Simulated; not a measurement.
Input file:

```yaml
crystal:
  periodic: [false, false, false]
  atoms:
    - {symbol: B, position_ang: [0.050000, 0.184764, -0.541537]}
    - {symbol: C, position_ang: [0.000000, -0.115236, -0.591537]}
    - {symbol: H, position_ang: [0.000000, 0.406333, -1.275325]}
basis:
  gaussian: {orbitals: "6-31++G**"}
magnetization: {spin_polarized: true, initial_magnetization: 0}
hamiltonian: {pseudopotentials: {relativity: scalar}}
correlation: {method: ccsd, electrons: all}
scf: {lower_state_search: off}
```

```sh
$ dft run in.yaml --threads 1 --pin off --events-out ev --progress --plain --max-ram 2393MiB
```

What does the program do with this input?

Converged. The input was made wrong on purpose (atoms on top of each other), so the run isn't a sound calculation of what was asked.
```
these checks for a lower state are left out or cut short: stability, starts, cluster_reference, orbital_swaps, neighbouring_geometries, increment
386 factors; integrals over basis functions are off by at most 6.0e-4 eV
mean field evaluation 1: about -1347.5878 eV, gradient 3.9e1 eV
mean field evaluation 2: about -1347.6215 eV, gradient 3.9e1 eV
mean field evaluation 4: about -1352.9966 eV, gradient 1.5e0 eV
mean field evaluation 8: about -1353.0175 eV, gradient 6.9e-2 eV
a density is far from that of the atoms, so the factors are made again for it
412 factors; integrals over basis functions are off by at most 5.0e-4 eV
mean field evaluation 16: about -1353.0176 eV, gradient 1.5e-1 eV
mean field evaluation 32: about -1353.0176 eV, gradient 2.2e-6 eV
mean field -1353.01761150 eV, -49.7224801143 hartree, gradient 1.3e-6 eV, S^2 0.000000; 1 other end points of the search recorded, 0 dependent functions left out
reference -1353.01761150 eV, -49.7224801143 hartree; 6, 6 occupied and 38, 38 virtual orbitals, 412 factors
second order -4.74505335 eV of doubles, -0.00000000 eV of singles
cycle   1  -5.07101717 eV  change   -3.3e-1 eV  update   2.9e-2
cycle   2  -5.15803568 eV  change   -8.7e-2 eV  update   8.6e-3
cycle   3  -5.15761713 eV  change    4.2e-4 eV  update   1.5e-3
cycle   4  -5.15720715 eV  change    4.1e-4 eV  update   5.3e-4
cycle   5  -5.15721887 eV  change   -1.2e-5 eV  update   2.0e-4
cycle   6  -5.15725376 eV  change   -3.5e-5 eV  update   8.0e-5
cycle   7  -5.15725978 eV  change   -6.0e-6 eV  update   2.9e-5
cycle   8  -5.15725744 eV  change    2.3e-6 eV  update   9.0e-6
Total energy: -1358.17486894 eV, -49.9120058296 hartree
Relativity: scalar
Checks for a lower state left out: stability, starts, cluster_reference, orbital_swaps, neighbouring_geometries, increment
```

Timing: the CCSD/6-31++G** run behind this (3 atoms in its input) took 0.57 s of wall time on one thread of Intel Xeon 6975P-C. The host was shared with other jobs. The program was a development build.
